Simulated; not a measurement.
**What a trial cell of Al2W relaxes into**

These are results of DFT PBE, scalar-relativistic, plane waves, PAW, not measurements. Cutoff 420 eV, Γ-centred k mesh, Gaussian smearing, no spin polarisation in the final step.

Al2W was placed on the fluorite structure type (Fm-3m, No. 225), with W in place of Ca, Al in place of F, at a guessed volume.

```xyz
3
Lattice="0.0000 2.7692 2.7692 2.7692 0.0000 2.7692 2.7692 2.7692 0.0000" Properties=species:S:1:pos:R:3 pbc="T T T"
Al    1.3846    1.3846    1.3846
Al    4.1538    4.1538    4.1538
W     0.0000    0.0000    0.0000
```

Cell and atoms relax at zero pressure; the relaxation can't lower the symmetry of the start. After a coarse first stage the cell is made exact in the group found at 0.06 Å.

Energies over the elements count from the elements' standard structures at the same level, with no empirical corrections.

Task: Describe the relaxed structure.

Result: It keeps Fm-3m (No. 225). The result has the fluorite structure. Conventional cell: a = 6.108 Å. Al has 4 W at 2.64 Å and 6 Al at 3.05 Å; around W lie 8 Al at 2.64 Å.

Space group Fm-3m (No. 225). a = 6.108 Å, b = 6.108 Å, c = 6.108 Å, α = 90.00°, β = 90.00°, γ = 90.00°
| atom | site | symmetry | x | y | z |
| --- | --- | --- | --- | --- | --- |
| Al | 8c | -43m | 0.2500 | 0.7500 | 0.7500 |
| W | 4a | m-3m | 0.0000 | 0.0000 | 0.0000 |

Task: What are its volume, energy, density and gap?

Result: The volume per atom is 18.99 Å³ and the density is 6.93 g/cm³. The energy over the elements is 0.66 eV/atom and the gap on the 14×14×14 mesh is 0 eV (a metal).

The final run used a 14×14×14 mesh on its 3-atom cell and 0.10 eV smearing. The k mesh leaves about 4 meV/atom of noise in metals. Spin–orbit coupling is left out. Symmetry constrained the relaxation, so the result can be a saddle point.

Cost: 3 runs of about 0.3 core-minutes in all, on AMD EPYC 7B13 (Zen 3) (shared hosts).